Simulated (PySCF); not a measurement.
## Computed NMR parameters against published values

Atoms are numbered as in `[CH3:1][c:2]1[cH:3][cH:4][cH:5][o:6]1`. Each H is labelled by its parent atom.

- NMR shieldings at PBE0/pcSseg-1/GIAO
- coordinates at the PBE0-D3(BJ)/def2-SVP level
- program: PySCF 2.14
- gas phase, a single conformation, relativity neglected, fast rotation and ring inversion assumed for equivalent nuclei

Reference values: estimated from measurements, as parent shift plus tabulated substituent increment (solution, not stated per compound (mostly CDCl3 or CCl4); Pretsch, Buehlmann, Badertscher, Structure Determination of Organic Compounds, 4th ed. (2009)).
| atoms | quantity | reference | computed | computed, scaled |
| --- | --- | --- | --- | --- |
| H(C5) | δ 1H | 7.25 | 7.28 | 7.12 |
| H(C4) | δ 1H | 6.23 | 6.37 | 6.26 |
| H(C3) | δ 1H | 5.93 | 6.13 | 6.03 |

Computed shifts are σ(ref) − σ with the named reference compound (TMS for H and C) calculated as an isolated molecule at the same level. The measured values may be among those fitted. Shieldings were converted by linear fits to measured shifts (mostly CDCl3, TMS scale, for H and C): 1H: δ = 29.85 − 0.948σ (rms 0.21 ppm, 133 shifts). Occasional misses reach two or three times the rms, and more in compound classes unlike the fitted ones.

Question: How far are the unscaled 1H shifts from the references?

Answer: Mean signed difference +0.12 ppm, mean absolute 0.12 ppm over 3 comparisons; the largest is +0.20 ppm at H(C3) (hydrogen on an aromatic CH).

The PBE0/pcSseg-1 NMR shielding run behind this (12 atoms in its input) needed 11 s of wall time on one thread of Intel Xeon at 2.3 GHz, with a peak memory of 0.78 GiB. The host was shared, so the time is rough.
